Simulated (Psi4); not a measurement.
C2H6O, triplet, at the geometry of the source list (a higher spin typed on purpose: for a closed-shell molecule this is an excited state). Base run: MP2/STO-3G in Psi4.

Input for Psi4:
```
memory 2 GB

molecule mol {
0 3
C    -0.869300    0.226800    0.204600
C     0.390900   -0.354800   -0.427200
O     1.555500    0.358500   -0.078500
H    -1.741900   -0.324600   -0.133500
H    -0.980100    1.270700   -0.076700
H    -0.816500    0.162100    1.290600
H     0.493600   -1.413800   -0.145600
H     0.333900   -0.291700   -1.516100
H     1.633800    0.366700    0.882300
}

set {
  basis sto-3g
  reference uhf
}

energy('mp2')
print_variables()
```

The base run was repeated with changes; each row names its change, and settings that it needs were set with it.

| change | ΔE vs base (mEh) | MP2 correlation (Eh) | basis functions |
|---|---|---|---|
| base | 0.000 | -0.12486 | 21 |
| puream = on | 0.000 | -0.12486 | 21 |
| method = mp3 | -31.165 | -0.12486 | 21 |
| method = omp2 | -1.476 | -0.12486 | 21 |
| method = ccsd | -47.611 | -0.12489 | 21 |
| scf_type = pk; mp2_type = conv | 0.269 | -0.12489 | 21 |
| method = mp2.5 | -15.582 | -0.12486 | 21 |
| method = scs-mp2 | -13.104 | -0.12489 | 21 |
| method = lccd | -49.079 | -0.12489 | 21 |
| cc_type = df | 0.000 | -0.12486 | 21 |

Open shells are given as the SCF converged; they aren't shown to be the lowest states, and a large step between rows can be another state.
